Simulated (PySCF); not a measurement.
Gas-phase reaction: 4 CH3CF3 = 4 CHF3 + C4H8 (1-butene)

Method: PySCF energies (xtb for GFN2) plus ideal-gas RRHO corrections (1 bar). S°(298 K) at PBE0/def2-TZVP differs from the NASA 1993 table for C4H8 (1-butene) (-15 J/mol/K); whether the harmonic model or the table's entry is off was not settled. † marks an energy on the PBE0/def2-TZVP geometry and frequencies; other levels use their own. CCSD(T) freezes the core. 6-31G* has spherical d functions here. All species are closed-shell singlets. B3LYP is the form with VWN-RPA correlation. CCSD(T) isn't extrapolated to the basis-set limit. The harmonic model lacks anharmonicity and excited electronic states, which grow with temperature; levels with a mode under 35 cm⁻¹ are left out. Internal rotation in CH3CF3, C4H8 (1-butene) is treated as a harmonic vibration of one conformer, which makes the entropy rough.

| level | ΔE electronic, kJ | ΔH°(298 K), kJ | ΔS°(298 K), J/K | ΔG°(1800 K), kJ |
|---|---|---|---|---|
| B3LYP/6-31G* | 255 | 257 | 188 | -43 |
| B3LYP/def2-TZVP† | 204 | 207 | 186 | -88 |
| BLYP/def2-TZVP† | 184 | 186 | 186 | -109 |
| CCSD(T)/def2-SVP† | 236 | 238 | 186 | -56 |
| GFN2-xTB | 267 | 266 | 173 | -6 |
| HF/6-31G* | 240 | 247 | 191 | -58 |
| M06-2X/def2-TZVP† | 230 | 232 | 186 | -63 |
| LDA/def2-TZVP† | 275 | 278 | 186 | -17 |
| ωB97M-V/def2-TZVP† | 239 | 241 | 186 | -53 |
| ωB97X-V/def2-TZVP† | 244 | 247 | 186 | -48 |
ΔH° is lowest at BLYP/def2-TZVP† and highest at LDA/def2-TZVP†. No reference value is set beside these.
